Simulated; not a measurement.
Input:
A basis named .json is the Basis Set Exchange file of that set.

Input:
```yaml
crystal:
  periodic: [false, false, false]
  atoms:
    - {symbol: N, position_ang: [0.00264570, 0.14563947, 0.02144324]}
    - {symbol: H, position_ang: [-0.80461872, -0.49692176, -0.06396564]}
    - {symbol: H, position_ang: [0.78609879, -0.52255452, -0.08613707]}
basis:
  gaussian:
    orbitals: def2-TZVPPD.json
total_charge: -1
magnetization: {spin_polarized: false}
correlation: {method: ccsd_t, electrons: outside_noble_gas}
```

Predict the final energy.

-55.81502 Eh (CCSD(T)/def2-TZVPPD). The basis has 71 functions.
